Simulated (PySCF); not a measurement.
Gas-phase reaction: SiH4 + 3 C5H6 (cyclopentadiene) + 3 CH3Cl ⇌ SiHCl3 + 6 C3H5 (allyl)

Energies from PySCF, thermal terms from the rigid-rotor harmonic-oscillator model, ideal gas at 1 bar. Table values come from the NASA 1993 polynomials. S°(298 K) at PBE0/def2-TZVP differs from the NASA 1993 table for C3H5 (allyl) (-17 J/mol/K); whether the harmonic model or the table's entry is off was not settled. † marks an energy on the PBE0/def2-TZVP geometry and frequencies; other levels use their own. MP2 freezes the core. Open shells (unrestricted): C3H5 (allyl) (multiplicity 2); the rest are closed-shell singlets. MP2 isn't extrapolated to the basis-set limit; its ΔH°(298 K) is 524.7 kJ in def2-SVP and 543.1 kJ in def2-TZVPP. The harmonic model lacks anharmonicity and excited electronic states, which grow with temperature; levels with a mode under 35 cm⁻¹ are left out. The table's entry may be an old estimate for C5H6 (cyclopentadiene), SiHCl3, C3H5 (allyl) (not checked at source). Warning, spin contamination: C3H5 (allyl) (MP2/def2-TZVPP†).

```csv
level,"ΔH°(298 K), kJ",minus table,"ΔG°(2000 K), kJ"
table,326.5,-,-186.7
MP2/def2-TZVPP†,543.1,216.6,205.4
PBE0/def2-SVP†,311.4,-15.1,-26.3
PBE0/def2-TZVP,291.1,-35.4,-46.6
LDA/def2-TZVP†,480.0,153.5,142.3
ωB97X-V/def2-TZVP†,335.1,8.6,-2.6
```
